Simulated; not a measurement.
# CH8Si2: molecular dynamics, part 2 of 2

Purpose: to follow the molecule's vibrations and see whether its bonds hold. The start is relaxed first. Runs: 150 steps of 0.5 fs under a Nosé-Hoover thermostat at 500 K; 150 steps of 1 fs at constant energy, with velocities drawn for 1000 K. SMILES of the start: C[SiH2][SiH3].

RKS r2SCANh/6-31G*.

## (8) The output, continued: dynamics from the start

Output, continued, shortened:

```text
md step    76: t =    76.00 fs  T =   632.4 K  F+E_penalty+E_count = -16918.82926551 eV  E_kin = 0.735746 eV  conserved = -16918.09351916 eV  (25 SCF iters)
[...]
md step    94: t =    94.00 fs  T =   548.6 K  F+E_penalty+E_count = -16918.74216298 eV  E_kin = 0.638232 eV  conserved = -16918.10393051 eV  (26 SCF iters)
[...]
md step   112: t =   112.00 fs  T =   428.7 K  F+E_penalty+E_count = -16918.58532623 eV  E_kin = 0.498703 eV  conserved = -16918.08662306 eV  (26 SCF iters)
[...]
md step   130: t =   130.00 fs  T =   624.8 K  F+E_penalty+E_count = -16918.83237079 eV  E_kin = 0.726885 eV  conserved = -16918.10548597 eV  (25 SCF iters)
[...]
md step   148: t =   148.00 fs  T =   454.1 K  F+E_penalty+E_count = -16918.62571707 eV  E_kin = 0.528241 eV  conserved = -16918.09747642 eV  (23 SCF iters)
[...]
Atom 1 at    -0.155705    -0.451636     1.929165 Å, force    -1.352701     4.039674     0.029121 eV/Å
Atom 2 at    -1.232233    -0.439388     2.206741 Å, force     0.491573     0.426853    -0.179914 eV/Å
Atom 3 at     0.060122    -1.433388     1.917161 Å, force     1.317865    -3.733708     0.070786 eV/Å
Atom 4 at     0.426772     0.084185     2.710267 Å, force    -0.373041    -0.370390    -0.442100 eV/Å
Atom 5 at     1.627036     0.629758     0.028332 Å, force    -0.069216     0.276314     0.176781 eV/Å
Atom 6 at    -1.118494     1.896601    -0.886821 Å, force     1.682140    -0.152137    -1.781437 eV/Å
Atom 7 at    -1.188702     3.047746     0.093718 Å, force    -0.026648    -0.075436    -0.647880 eV/Å
Atom 8 at    -0.243367     2.096655    -2.351884 Å, force    -1.049587     0.159998     2.277936 eV/Å
Atom 9 at    -2.429138     1.574485    -1.512369 Å, force    -0.165058    -0.100858     0.483104 eV/Å
Atom 10 at     0.216730    -1.026238    -0.724967 Å, force    -0.245431     0.309277     0.066115 eV/Å
Dipole moment:    -0.119312    -0.033651     0.278781 e Å
```

Run time: 13 min. Hardware: 1 thread of Arm Neoverse V1, shared host; peak memory 0.15 GiB.

## (9) Frames and traces

The trajectory, every 11 steps (energies from step 0):

```
time (fs)  T (K)  potential energy change (meV/atom)  total energy change (meV/atom)
      0.0   1000                                 0.0                            0.00
     11.0    370                                68.1                            1.57
     22.0    693                                33.2                            0.75
     33.0    530                                51.8                            2.07
     44.0    432                                62.1                            1.98
     55.0    386                                67.0                            2.05
     66.0    419                                63.1                            1.62
     77.0    703                                32.1                            0.69
     88.0    422                                62.6                            1.54
     99.0    723                                29.7                            0.45
    110.0    580                                45.8                            1.35
    121.0    567                                47.2                            1.47
    132.0    410                                64.2                            1.73
    143.0    489                                55.8                            1.77
    150.0    287                                78.1                            2.71
```

time (fs), T (K) and a bar:
```
      0.0       1000 ##############################
      7.0        585 #############
     13.0        398 #####
     20.0        569 ############
     26.0        371 ####
     33.0        530 ##########
     39.0        455 #######
     46.0        580 #############
     52.0        669 ################
     59.0        294 #
     65.0        278 
     72.0        402 #####
     78.0        666 ################
     85.0        546 ###########
     91.0        522 ##########
     98.0        665 ################
    104.0        450 #######
    111.0        435 #######
    117.0        388 #####
    124.0        630 ###############
    130.0        625 ##############
    137.0        509 ##########
    143.0        489 #########
    150.0        287
```

Maxima of the velocity power spectrum (cm⁻¹, relative height; resolution about 440 cm⁻¹): 500 (61), 890 (60), 1500 (19), 2170 (100), 3170 (47).

## (10) Positions and forces

Extended XYZ, with forces in eV/Å:

```xyz
11
time_fs=19.0 T=393 dE=0.7373
Si    0.182    0.106    0.006    0.379   -2.062    0.039
C    -0.186   -0.041    1.843    2.330   -2.570   -0.365
H    -1.131   -0.479    1.972   -1.724   -0.421    0.046
H     0.508   -0.825    2.308   -0.600    1.206   -0.484
H    -0.135    0.845    2.384    0.233    1.772    1.141
H     1.679    0.053   -0.313   -0.745    0.237    0.082
Si   -1.054    1.803   -0.736   -2.539   -1.918   -1.670
H    -2.388    1.866   -0.044    0.164   -0.308   -0.145
H    -0.423    2.879   -0.274    1.923    3.691    1.085
H    -1.281    1.834   -2.215    0.083    0.110    0.157
H    -0.476   -1.130   -0.599    0.495    0.262    0.114
11
time_fs=38.0 T=616 dE=0.4586
Si    0.220    0.011   -0.005    0.405    0.635   -0.147
C    -0.237   -0.011    1.832    1.181   -2.131    0.616
H    -1.192   -0.515    1.921   -0.647    0.193   -0.135
H     0.398   -0.650    2.557   -0.453    1.338   -1.198
H    -0.336    1.010    2.145    0.011    0.542    0.645
H     1.627    0.372   -0.343    0.132   -0.167    0.283
Si   -1.065    1.860   -0.712    0.154    0.576   -0.671
H    -2.176    1.716    0.264   -0.214    0.480    0.055
H    -0.419    3.293   -0.748   -0.384   -1.232    0.444
H    -1.665    1.788   -2.083    0.032   -0.186    0.128
H    -0.036   -1.272   -0.704   -0.216   -0.047   -0.021
11
time_fs=56.0 T=304 dE=0.8309
Si    0.277   -0.027   -0.014   -1.671    1.391    0.827
C    -0.279   -0.023    1.810   -1.565    0.726    0.190
H    -1.281   -0.502    2.075    1.161    0.706   -0.616
H     0.460   -0.524    2.408    0.520   -0.135    0.599
H    -0.340    1.089    2.094    0.172   -1.643   -0.094
H     1.691    0.284    0.101    0.694    0.224   -0.350
Si   -1.116    1.885   -0.714    2.108    1.180   -0.292
H    -2.075    2.304    0.332   -0.136   -0.281    0.229
H    -0.112    3.271   -0.762   -1.424   -1.999   -0.247
H    -1.906    1.645   -1.966    0.241    0.249    0.061
H     0.082   -1.279   -0.739   -0.099   -0.419   -0.307
11
time_fs=75.0 T=552 dE=0.5422
Si    0.246    0.052    0.021   -0.122   -0.039   -0.728
C    -0.254   -0.095    1.817   -2.332    2.280   -1.188
H    -1.307   -0.458    1.789    0.638   -0.124    0.212
H     0.340   -0.665    2.424    1.523   -1.825    1.658
H    -0.344    0.919    2.274    0.250   -0.540   -0.294
H     1.679    0.355   -0.284   -0.079    0.084    0.271
Si   -1.094    1.851   -0.721    1.747    1.186   -0.965
H    -1.918    2.305    0.450    0.144    0.155   -0.293
H    -0.004    2.969   -1.285   -1.477   -1.139    1.006
H    -1.936    1.668   -1.931   -0.200   -0.199    0.122
H    -0.007   -1.221   -0.738   -0.093    0.159    0.198
11
time_fs=94.0 T=549 dE=0.5316
Si    0.195    0.138    0.030    1.149   -0.912    0.766
C    -0.243   -0.183    1.873    1.184   -0.052   -0.806
H    -1.284   -0.423    1.862   -0.816   -0.707    0.174
H     0.399   -0.977    2.263   -0.397   -0.412   -0.113
H    -0.136    0.604    2.587    0.209    1.105    0.199
H     1.669    0.482   -0.246   -0.660   -0.428    0.239
Si   -1.036    1.826   -0.777   -2.502   -0.744    1.266
H    -1.748    2.464    0.389    0.016   -0.262   -0.021
H    -0.371    2.938   -1.248    1.311    1.784   -1.422
H    -2.152    1.274   -1.600    0.175    0.256   -0.307
H    -0.211   -1.153   -0.649    0.330    0.374    0.024
11
time_fs=112.0 T=429 dE=0.6885
Si    0.204    0.135    0.102    0.395   -0.166   -0.552
C    -0.213   -0.279    1.864    1.502   -2.278    0.875
H    -1.255   -0.404    2.156   -0.012   -0.107   -0.028
H     0.427   -1.253    2.148   -1.657    1.865   -0.643
H     0.254    0.480    2.478   -0.083    0.469    0.352
H     1.710    0.205    0.177   -0.262    0.434   -0.264
Si   -1.083    1.895   -0.830   -1.327   -2.675    1.981
H    -1.727    2.607    0.290   -0.131    0.388   -0.035
H    -0.451    2.628   -1.764    1.956    2.398   -2.081
H    -2.093    1.255   -1.724   -0.262   -0.145    0.376
H    -0.019   -0.997   -0.835   -0.118   -0.183    0.019
11
time_fs=131.0 T=564 dE=0.5172
Si    0.228    0.118    0.134   -1.071    1.173    0.288
C    -0.159   -0.392    1.935   -0.353   -0.408   -0.034
H    -1.256   -0.350    2.084    0.438    0.308    0.140
H     0.089   -1.450    2.183    0.242    0.656   -0.325
H     0.366    0.279    2.642   -0.411   -0.284   -0.208
H     1.546    0.734    0.015    0.714   -0.108    0.011
Si   -1.125    1.932   -0.883    1.402   -0.023   -0.352
H    -1.610    3.122   -0.150   -0.004   -0.065    0.542
H    -0.137    2.682   -1.906   -1.142   -1.091    0.637
H    -2.369    1.298   -1.407    0.132    0.137   -0.435
H     0.078   -1.013   -0.790    0.053   -0.295   -0.263
11
time_fs=150.0 T=287 dE=0.8587
Si    0.201    0.207    0.151   -0.210   -0.780   -0.052
C    -0.156   -0.452    1.929   -1.353    4.040    0.029
H    -1.232   -0.439    2.207    0.492    0.427   -0.180
H     0.060   -1.433    1.917    1.318   -3.734    0.071
H     0.427    0.084    2.710   -0.373   -0.370   -0.442
H     1.627    0.630    0.028   -0.069    0.276    0.177
Si   -1.119    1.897   -0.887    1.682   -0.152   -1.781
H    -1.189    3.048    0.094   -0.027   -0.075   -0.648
H    -0.243    2.097   -2.352   -1.050    0.160    2.278
H    -2.429    1.575   -1.512   -0.165   -0.101    0.483
H     0.217   -1.026   -0.725   -0.245    0.309    0.066
```

On run 2: The temperature starts at 1000 K and averages 511 K in the second half, where it ranges from 209 to 723 K; a mean near half the start is what vibrations about a minimum give, since they share energy equally between motion and strain. The total energy strays from its start by at most 2.96 meV/atom, 5.5 % of the mean kinetic energy, which is poor: the step of 1 fs is too long for the fastest motion. The bonding pattern survives the run.

## (11) Outcome

What follows sums up all 2 parts.

| quantity | value |
| --- | --- |
| relaxation of the start | 10 moves, 0.244 eV lower |
| run 1: length | 150 steps of 0.5 fs |
| run 1: temperature, first and last step | 500 and 368 K |
| run 1: temperature, second half | mean 256 K, from 104 to 397 K |
| run 1: potential energy, second half | +30 meV/atom from this run's first step |
| run 1: largest change of the conserved energy | 0.24 meV/atom |
| run 1: bonds formed or broken | 0 |
| run 2: length | 150 steps of 1 fs |
| run 2: temperature, first and last step | 1000 and 287 K |
| run 2: temperature, second half | mean 511 K, from 209 to 723 K |
| run 2: potential energy, second half | +53 meV/atom from this run's first step |
| run 2: largest change of the total energy | 2.96 meV/atom |
| run 2: bonds formed or broken | 0 |

What this shows: Mean temperatures of the second halves: 256 K, 511 K. No bond formed or broke in any run. Averages from a run of 150 fs with 11 atoms are rough. The nuclei move classically, without zero-point motion, which matters most for hydrogen.
